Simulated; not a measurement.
# fcc Pd

The numbers are results of PBE (plane waves, PAW), not measurements.

Run with plane-wave cutoff 500 eV, 16×16×1 k mesh (along the axes of the cell as run), Fermi–Dirac smearing 0.1 eV, scalar-relativistic PAW data made under PBE.

Cell: relaxed at this level.

| Property | Result |
|---|---|
| surface energy of the (210) face | 1.65 J/m² |
| work function of the (210) face | 4.77 eV |

The slab of 20 atoms is relaxed and unreconstructed.

Computed values are for the static lattice.

The result took roughly 3 core-hours.

The program is a first-principles code.
